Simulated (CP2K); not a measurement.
# SiP2H6 (SMILES P[SiH2]P) at GFN2-xTB, part 2 of 2

CP2K 2026.2.

### 3 The doublet cation at the same level

molecule.xyz reads:

```xyz
9

P     -1.502380     0.734570    -1.096900
Si     0.326950     0.527530     0.186000
P     -0.051420    -1.137600     1.641770
H     -1.271870    -0.406230    -1.846510
H     -0.888480     1.547490    -2.030420
H      0.453020     1.763800     0.964350
H      1.568430     0.357860    -0.587280
H      0.099720    -2.159820     0.720430
H      1.266050    -1.227610     2.048550
```

mol.inp reads:

```
&GLOBAL
  PROJECT_NAME mol
  RUN_TYPE ENERGY_FORCE
  PRINT_LEVEL MEDIUM
&END GLOBAL

&FORCE_EVAL
  METHOD Quickstep
  &DFT
    CHARGE 1
    MULTIPLICITY 2
    LSD T
    &QS
      METHOD XTB
      EPS_DEFAULT 1.0E-10
      &XTB
        GFN_TYPE TBLITE
        &TBLITE
          METHOD GFN2
        &END TBLITE
        CHECK_ATOMIC_CHARGES F
      &END XTB
    &END QS
    # isolated system
    &POISSON
      PERIODIC NONE
      POISSON_SOLVER ANALYTIC
    &END POISSON
    # SCF settings
    &SCF
      SCF_GUESS ATOMIC
      EPS_SCF 1.0E-06
      MAX_SCF 150
      ADDED_MOS 4
      &DIAGONALIZATION
        ALGORITHM STANDARD
      &END DIAGONALIZATION
      &MIXING
        METHOD DIRECT_P_MIXING
        ALPHA 0.4
      &END MIXING
    &END SCF
    &PRINT
      &MOMENTS
        PERIODIC F
        REFERENCE COM
        MAX_MOMENT 1
      &END MOMENTS
      &MO ON
        ENERGIES T
        OCCUPATION_NUMBERS T
        NDIGITS 6
        &EACH
          QS_SCF 0
        &END EACH
        ADD_LAST NUMERIC
      &END MO
      &HIRSHFELD OFF
      &END HIRSHFELD
    &END PRINT
  &END DFT
  &SUBSYS
    # vacuum box
    &CELL
      ABC 13.1 13.9 14.1
      PERIODIC NONE
    &END CELL
    &TOPOLOGY
      COORD_FILE_NAME molecule.xyz
      COORD_FILE_FORMAT XYZ
      &CENTER_COORDINATES
      &END CENTER_COORDINATES
    &END TOPOLOGY
  &END SUBSYS
  &PRINT
    &FORCES ON
    &END FORCES
  &END PRINT
&END FORCE_EVAL
```

On the command line:

```console
OMP_NUM_THREADS=1 cp2k.psmp -i mol.inp -o mol.out
```

Log:

```text
CP2K| version string:                                       CP2K version 2026.2
 CP2K| Input file name                                                   mol.inp

 GLOBAL| Basis set file name                                           BASIS_SET
 GLOBAL| Potential file name                                           POTENTIAL
 GLOBAL| Coordinate file name                                       molecule.xyz
 GLOBAL| Method name                                                        CP2K
 GLOBAL| Project name                                                        mol
 GLOBAL| Run type                                                   ENERGY_FORCE
 GLOBAL| FFT library                                                       FFTW3
 GLOBAL| Diagonalization library                                       ScaLAPACK
 GLOBAL| Global print level                                               MEDIUM
 GLOBAL| Total number of message passing processes                             1
 GLOBAL| Number of threads for this process                                    1
 GLOBAL| CPU model name                                 Intel(R) Xeon(R) 6975P-C

 CELL| Volume [angstrom^3]:                                          2567.469000
 CELL| Vector a [angstrom]:      13.100     0.000     0.000   |a| =    13.100000
 CELL| Vector b [angstrom]:       0.000    13.900     0.000   |b| =    13.900000
 CELL| Vector c [angstrom]:       0.000     0.000    14.100   |c| =    14.100000
 CELL| Angle (b,c), alpha [degree]:                                    90.000000
 CELL| Angle (a,c), beta  [degree]:                                    90.000000
 CELL| Angle (a,b), gamma [degree]:                                    90.000000
 CELL| Numerically orthorhombic:                                             YES
 CELL| Periodicity                                                          NONE

 GENERATE|  Preliminary Number of Bonds generated:                             0
 GENERATE|  Achieved consistency in connectivity generation.

                  #####   #####        #     #   #     #       #
                 #     # #     #      #    ##### #     #   # #####  ####
                 #     # #           #       #   ###   #       #   #    #
                 #     #  #####     #        #   #  #  #   #   #   ######
                 #   # #       #   #         #   #   # #   #   #   #
                 #    #  #     #  #          #   #  #  # # #   #    #   #
                  #### #  #####  #           #   ###   ##  #   #     ###

                                   GFN2-xTB
                                 Version 0.0

 xTB| Parameter file                                             xTB1_parameters
 xTB| Basis expansion STO-NG                                                   6
 xTB| Basis expansion STO-NG for Hydrogen                                      4
 xTB| Repulsive pair potential accuracy                               0.1000E-09
 xTB| Repulsive enhancement factor                                      0.000000
 xTB| Halogen interaction potential                                            T
 xTB| Halogen interaction potential cutoff radius                         20.000
 xTB| Nonbonded interactions                                                   F
 xTB| vdW potential type:                                              DFTD3(BJ)
 xTB| D3 Dispersion: Parameter                                         dftd3.dat
 xTB| Huckel constants ks kp kd                        1.850     2.250     2.000
 xTB| Huckel constants ksp k2sh                                  2.080     2.850
 xTB| Mataga-Nishimoto exponent                                            2.000
 xTB| Repulsion potential exponent                                         1.500
 xTB| Coordination number scaling kcn(s) kcn(p) kc     0.006    -0.003    -0.005
 xTB| Electronegativity scaling                                           -0.007
 xTB| Halogen potential scaling kxr kx2                          1.300     0.440
 xTB| SCC mixer:                                                       AUTO
 xTB| tblite accuracy:                                                 1.000E+00
 xTB| tblite SCC mixer damping:                                            0.400
 xTB| tblite SCC mixer iterations:                                           250
 xTB| tblite SCC mixer memory:                                               250
 xTB| tblite SCC mixer solver:                                         GVD
 xTB| tblite SCC mixer omega0:                                         1.000E-02
 xTB| tblite SCC mixer min weight:                                     1.000E+00
 xTB| tblite SCC mixer max weight:                                     1.000E+05
 xTB| tblite SCC mixer weight factor:                                  1.000E-02

 ATOMIC KIND INFORMATION

  1. Atomic kind: P                                     Number of atoms:       2

     Orbital Basis Set                                                 P _STO-4G

       Number of orbital shell sets:                                           3
       Number of orbital shells:                                               3
       Number of primitive Cartesian functions:                               11
       Number of Cartesian basis functions:                                   10
       Number of spherical basis functions:                                    9
       Norm type:                                                              3

     AE Potential information for                                     Phosphorus
       Gaussian exponent of the core charge distribution:               1.779993
       Electronic configuration (s p d ...):                       2   3   0   0

[... 109 lines left out ...]
  Step     Update method      Time    Convergence         Total energy    Change
[... 24 lines left out ...]
  *** SCF run converged in    22 steps ***

  Core Hamiltonian energy:                                     -9.49772017008255
  Repulsive potential energy:                                   0.07202283127494
  Electrostatic energy:                                         0.10171832271178
  Self-consistent dispersion energy:                           -0.00523731064269
  Non-self consistent dispersion energy:                        0.00000468927393
  Correction for halogen bonding:                               0.00000000000000
  Electronic entropic energy:                                  -0.00012264720996
  Fermi energy:                                                -0.57269164945397

  Total energy:                                                -9.33247878698851
  Total energy (extrapolated to T->0):                         -9.33241746338353

 MULLIKEN POPULATION ANALYSIS

 # Atom  Element  Kind  Atomic population (alpha,beta)   Net charge  Spin moment
      1   P          1           2.651909     2.242050     0.106041     0.409859
      3   P          1           2.652204     2.242062     0.105734     0.410143
      2   Si         2           1.900848     1.622738     0.476414     0.278110
[... 5 lines of this table left out ...]
      9   H          3           0.455308     0.476531     0.068161    -0.021224
 # Total charge and spin         9.999194     9.000806     1.000000

 TB_DIPOLE| Dipole type                                             non-periodic
 TB_DIPOLE| Ref. Point [Bohr]      11.57365509      13.55119061      13.72562651
 TB_DIPOLE| Moment [a.u.]           0.65055654       0.03300566      -0.32251643
 TB_DIPOLE| Moment [Debye]          1.65354964       0.08389201      -0.81975491
 TB_DIPOLE| Derivative [a.u.]       0.00000000       0.00000000       0.00000000

 MO| ALPHA EIGENVALUES AND OCCUPATION NUMBERS
 MO|
 MO|  Index      Eigenvalue [a.u.]        Eigenvalue [eV]             Occupation
 MO|      1              -0.958684             -26.087127               1.000000
 MO|      2              -0.851924             -23.182034               1.000000
 MO|      3              -0.810717             -22.060730               1.000000
[... 29 lines of this table left out ...]
 MO|     33               1.036350              28.200514               0.000000
 MO| Sum:                                                               9.999194
 MO| E(Fermi):           -0.572692 a.u.        -15.583732 eV

 MO| BETA EIGENVALUES AND OCCUPATION NUMBERS
 MO|
 MO|  Index      Eigenvalue [a.u.]        Eigenvalue [eV]             Occupation
 MO|      1              -0.950086             -25.853154               1.000000
 MO|      2              -0.840849             -22.880668               1.000000
 MO|      3              -0.802003             -21.823605               1.000000
[... 9 lines of this table left out ...]
 MO|     13              -0.382731             -10.414642               0.000000
 MO| Sum:                                                               9.000806
 MO| E(Fermi):           -0.572692 a.u.        -15.583732 eV

 ENERGY| Total FORCE_EVAL ( QS ) energy [hartree]             -9.332478786988514

 FORCES| Atomic forces [hartree/bohr]
 FORCES|   Atom     x               y               z               |f|
 FORCES|      1 -8.33785246E-03 -4.05607664E-03 -2.67163439E-03   9.64930939E-03
 FORCES|      2  1.71898139E-02  1.89373706E-02  3.74826699E-03   2.58488533E-02
 FORCES|      3 -5.67912920E-03 -7.58333024E-03  2.32935746E-03   9.75629603E-03
[... 6 lines of this table left out ...]
 FORCES| Sum     5.50774704E-17  1.48921945E-16 -1.83447008E-16
 FORCES| Total atomic force                                       2.42619204E-16

 MEMORY| Estimated peak process memory [MiB]                                 189

 -------------------------------------------------------------------------------
 ----                             MULTIGRID INFO                            ----
 -------------------------------------------------------------------------------
 total grid count     :           650              cutoff [a.u.]            1.00

 -------------------------------------------------------------------------------
 -                                                                             -
 -                                T I M I N G                                  -
 -                                                                             -
 -------------------------------------------------------------------------------
 SUBROUTINE                       CALLS  ASD         SELF TIME        TOTAL TIME
                                MAXIMUM       AVERAGE  MAXIMUM  AVERAGE  MAXIMUM
 CP2K                                 1  1.0    0.005    0.005    0.129    0.129
 qs_forces                            1  2.0    0.000    0.000    0.116    0.116
 qs_energies                          1  3.0    0.000    0.000    0.111    0.111
 scf_env_do_scf                       1  4.0    0.000    0.000    0.103    0.103
 scf_env_do_scf_inner_loop           22  5.0    0.009    0.009    0.103    0.103
 qs_scf_new_mos                      22  6.0    0.001    0.001    0.077    0.077
 cp_dbcsr_plus_fm_fm_t               48  7.9    0.001    0.001    0.038    0.038
 calculate_dm_sparse                 46  7.0    0.000    0.000    0.037    0.037
 dbcsr_multiply_generic              48  8.9    0.002    0.002    0.027    0.027
 copy_dbcsr_to_fm                    88  7.5    0.001    0.001    0.019    0.019
 eigensolver                         45  7.0    0.002    0.002    0.017    0.017
 dbcsr_complete_redistribute        183  9.2    0.007    0.007    0.017    0.017
 make_m2s                            96  9.9    0.001    0.001    0.014    0.014
 qs_diis_b_step                      21  7.0    0.001    0.001    0.014    0.014
 rebuild_ks_matrix                   23  6.9    0.000    0.000    0.013    0.013
 -------------------------------------------------------------------------------

 -------------------------------------------------------------------------------
```

Run time: 1.1 s. Hardware: 1 thread of Intel Xeon 6975P-C (Granite Rapids), shared host; peak memory 0.18 GiB.

### 4 What came out

The summary covers parts 1 to 2.

Level: GFN2-xTB.

| quantity | value |
| --- | --- |
| singlet SiP2H6: total energy | -9.81045 Eh |
| singlet SiP2H6: dipole moment (from atomic charges alone) | 2.10 D |
| singlet SiP2H6: HOMO energy | -10.56 eV |
| singlet SiP2H6: LUMO energy | -6.20 eV |
| singlet SiP2H6: HOMO–LUMO gap | 4.37 eV |
| singlet SiP2H6: largest force on an atom | 0.006 eV/Å |
| doublet cation: total energy | -9.33248 Eh |
| doublet cation: HOMO energy (highest over α and β) | -15.70 eV |
| doublet cation: LUMO energy (lowest over α and β) | -15.47 eV |
| doublet cation: largest force on an atom | 1.329 eV/Å |
| vertical ionisation energy (to the doublet cation) | 13.006 eV |

What this shows: Removing an electron at fixed nuclei costs 13.01 eV (300 kcal/mol). xTB total energies overstate such differences by several eV unless an empirical shift is taken off; none is applied here. The dipole (singlet SiP2H6) comes from point charges on the atoms alone, without atomic dipoles, so it is partial.
